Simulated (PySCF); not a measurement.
Constitutional and geometric isomers with formula C4H6. Isolated molecules, 0 K electronic values unless said otherwise. One relaxed conformer stands for each flexible species; it need not be the lowest. Strings in code marks are SMILES.

The LUMO from two functionals at the same geometries (B3LYP-D3(BJ)/def2-TZVP), both in PySCF: PBE-D3(BJ)/def2-TZVP and B3LYP-D3(BJ)/def2-TZVP. B3LYP has the VWN-RPA correlation part, as in Gaussian. 

| species | B3LYP-D3(BJ)/def2-TZVP (eV) |
|---|---|
| `CC1C=C1` | -0.13 |
| `C=CC=C` (C–C–C–C torsion 180°) | -1.07 |
| `C=C1CC1` | -0.10 |

What does PBE-D3(BJ)/def2-TZVP give for each?


- `CC1C=C1`: -0.95
- `C=CC=C` (C–C–C–C torsion 180°): -1.82
- `C=C1CC1`: -0.87
Over these rows, drawn at random from the members with no instability flagged (it was tested for open shells, ions and some series alone), PBE minus B3LYP-D3(BJ): mean -0.78 eV, from -0.82 eV to -0.75 eV.
